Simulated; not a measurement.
Geometry (Å), basis def2-TZVPD:
```xyz
2

Cl     0.00000     0.00000    -0.07122
H      0.00000     0.00000     1.21077
```

Output of a run of the program:

```
Functional definition: B3LYP
integrals: 0.01 GiB planned
347 factors; their error is unknown
mean field: 0.12 GiB planned
mean field evaluation 1: about -12532.4416 eV, gradient 7.9e0 eV
mean field evaluation 2: about -12532.6705 eV, gradient 5.8e0 eV
mean field evaluation 4: about -12532.8618 eV, gradient 1.6e-1 eV
mean field evaluation 8: about -12532.8832 eV, gradient 2.3e-3 eV
mean field -12532.88321578 eV, -460.5749630867 hartree, gradient 2.5e-5 eV, S^2 2.003606; 0 other end points of the search recorded, 0 dependent functions left out
reference -12532.88338229 eV, -460.5749692058 hartree; 10, 8 occupied and 45, 47 virtual orbitals, 347 factors
Total energy: -12532.88338229 eV, -460.5749692058 hartree
```

**Question.** Write an input that produces this run.

**Answer.** This is not unique; one that fits is 
Input:
```yaml
crystal:
  periodic: [false, false, false]
  atoms:
    - {symbol: Cl, position_ang: [-0.00000000, -0.00000000, -0.07122178]}
    - {symbol: H, position_ang: [0.00000000, 0.00000000, 1.21077034]}
basis:
  gaussian:
    orbitals: def2-TZVPD
hamiltonian:
  xc: {name: B3LYP}
magnetization: {spin_polarized: true, initial_magnetization: 2}
```

This state (charge 0, triplet) is run at the relaxed geometry of the species with charge 0 and multiplicity 1, and is a spin state other than that species' own.
